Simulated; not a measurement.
Reaction (substitution at a C–C bond): `C=NC(C)=N` + H–F → fluoromethane + `C=NC=N`

Gas-phase electronic energies from the program, PBE0-D4/def2-TZVP geometries. CCSD(T)/CBS is the MP2 limit (def2-TZVPP, def2-QZVPP) plus CCSD(T) − MP2 in def2-TZVPP, frozen cores. This one scheme is used for every species. Functionals use def2-TZVPP. Each species was taken in one conformer, which may not be the lowest.

```
             level  ΔE (kJ/mol)
         r2SCAN-D4         71.9
           ωB97X-V         68.3
           ωB97M-V         71.0
            r2SCAN         70.4
SCS-MP2/def2-TZVPP         74.6
     HF/def2-QZVPP         49.3
    MP2/def2-QZVPP         89.2
    CCSD/CBS(def2)         76.5
```

**Question.** What does CCSD(T)/CBS give? (An estimate is asked.)

**Answer.** The program gave: +78.7 kJ/mol. The listed levels differ from it by -6.8, -10.4, -7.7, -8.3, -4.1, -29.4, 10.5, -2.2 kJ/mol.

Largest T1 diagnostic among the species: 0.014.

The D4 term adds +8.6 kJ/mol with B3LYP and +4.7 kJ/mol with PBE0; it sums over pairs of atoms, weighted by their polarisabilities, and B3LYP, whose exchange is more repulsive, gets the larger term. In def2-TZVPP, CCSD(T) changes the Hartree–Fock value by +24.8 kJ/mol (the triples alone add +2.2 kJ/mol) and MP2 changes it by +37.3 kJ/mol.

B3LYP here is the variant with VWN-RPA as its local correlation; programs differ in this.

CCSD(T)/CBS has its own doubt, a few kJ/mol and more with outer-core shells, so smaller differences from it don't rank the levels.

Wall-clock times of runs on species here (2 to 11 atoms): PBE0-D4/def2-TZVPP single point (4 runs), 0.15 to 2.5 s each on 2 to 4 threads; B97M-V/def2-TZVPP single point (3 runs), 0.45 to 6.5 s each on 2 threads; CCSD(T)/def2-QZVPP single point (2 runs), 0.75 to 16 s each on 2 threads; CCSD(T)/def2-TZVPP single point (4 runs), 0.25 to 32 s each on 2 to 4 threads. The processor was Intel Xeon 6975P-C (where recorded). Some hosts were shared, and the program was a development build.
